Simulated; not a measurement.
Bulk modulus B0 (GPa) of a set of cubic elemental metals (23 solids), computed with PBE (plane waves, PAW) and with B3LYP (VWN-RPA form) (PAW). The set holds measured phases with no doubt noted on the run or the magnetic state but for the caveats below. 1 more of the class have both values but aren't in it, for one of these reasons: built or high-temperature cells, doubts on the run or the magnetic state, unlike cells, values of zero, layered or molecular crystals. Solids without a value at one level (not run, failed, or a magnetic order lost), or held back for tests, aren't counted.

All rows, in order of the shift (worked out from unrounded values):

```json
[
 {"solid": "bcc Fe", "PBE": "197", "B3LYP (VWN-RPA form)": "149", "shift (%)": "-24"},
 {"solid": "fcc Ag", "PBE": "91.5", "B3LYP (VWN-RPA form)": "71.7", "shift (%)": "-22"},
 {"solid": "fcc Cu", "PBE": "141", "B3LYP (VWN-RPA form)": "111", "shift (%)": "-21"},
 {"solid": "fcc Au", "PBE": "139", "B3LYP (VWN-RPA form)": "111", "shift (%)": "-21"},
 {"solid": "fcc Pd", "PBE": "168", "B3LYP (VWN-RPA form)": "144", "shift (%)": "-14.5"},
 {"solid": "fcc Sr", "PBE": "11.6", "B3LYP (VWN-RPA form)": "10.0", "shift (%)": "-13.8"},
 {"solid": "fcc Al", "PBE": "76.9", "B3LYP (VWN-RPA form)": "67.5", "shift (%)": "-12.3"},
 {"solid": "fcc Ni", "PBE": "197", "B3LYP (VWN-RPA form)": "175", "shift (%)": "-11.2"},
 {"solid": "fcc Pb", "PBE": "39.2", "B3LYP (VWN-RPA form)": "34.9", "shift (%)": "-11.0"},
 {"solid": "bcc Cs", "PBE": "1.96", "B3LYP (VWN-RPA form)": "1.77", "shift (%)": "-9.6"},
 {"solid": "bcc Rb", "PBE": "2.78", "B3LYP (VWN-RPA form)": "2.53", "shift (%)": "-9.3"},
 {"solid": "fcc Pt", "PBE": "248", "B3LYP (VWN-RPA form)": "226", "shift (%)": "-9.0"},
 {"solid": "bcc K", "PBE": "3.58", "B3LYP (VWN-RPA form)": "3.32", "shift (%)": "-7.2"},
 {"solid": "bcc Nb", "PBE": "169", "B3LYP (VWN-RPA form)": "158", "shift (%)": "-6.4"},
 {"solid": "bcc Na", "PBE": "7.77", "B3LYP (VWN-RPA form)": "7.45", "shift (%)": "-4.1"},
 {"solid": "fcc Rh", "PBE": "257", "B3LYP (VWN-RPA form)": "246", "shift (%)": "-4.0"},
 {"solid": "fcc Ir", "PBE": "347", "B3LYP (VWN-RPA form)": "340", "shift (%)": "-2.3"},
 {"solid": "bcc Li", "PBE": "13.9", "B3LYP (VWN-RPA form)": "13.7", "shift (%)": "-1.3"},
 {"solid": "fcc Ca", "PBE": "17.4", "B3LYP (VWN-RPA form)": "17.2", "shift (%)": "-1.1"},
 {"solid": "bcc W", "PBE": "303", "B3LYP (VWN-RPA form)": "308", "shift (%)": "+1.8"},
 {"solid": "bcc Mo", "PBE": "259", "B3LYP (VWN-RPA form)": "264", "shift (%)": "+2.0"},
 {"solid": "bcc Ta", "PBE": "194", "B3LYP (VWN-RPA form)": "203", "shift (%)": "+4.6"},
 {"solid": "bcc V", "PBE": "182", "B3LYP (VWN-RPA form)": "202", "shift (%)": "+10.8"}
]
```

The shift from PBE to B3LYP (VWN-RPA form) has a median of -9.0 %, and eight in ten lie between -21 % and +2.0 %; B3LYP (VWN-RPA form) is the larger in 4 and the smaller in 19 of 23. Each level is at its own cell, so the shift holds the change of volume too.

The program's runs of these crystals have no spin polarisation, but for bcc Fe, fcc Ni. Meta-GGAs and exact exchange favour moments, which can bear on fcc Pd, bcc Fe, bcc V, fcc Pt, fcc Rh, fcc Ni.

Density-functional runs with spin start from parallel moments for bcc Fe, parallel moments for fcc Ni.

Spin–orbit coupling is left out, also for the solids with elements from indium on (bcc Ta, fcc Pt, bcc W, fcc Ir, bcc Cs, fcc Pb, fcc Au); its size isn't shown.

Exact exchange on metals is sensitive to the k mesh.

Each level is taken at its own relaxed cell. Caveats: the cell is over a tenth larger than the published one: the level's own overestimate first of all, though another phase or state, or a fault of the published cell, is possible (B3LYP (VWN-RPA form): fcc Ag, fcc Pb, fcc Au). The program's density-functional and Hartree–Fock values are scalar-relativistic unless marked +SOC, with PAW data made under PBE.
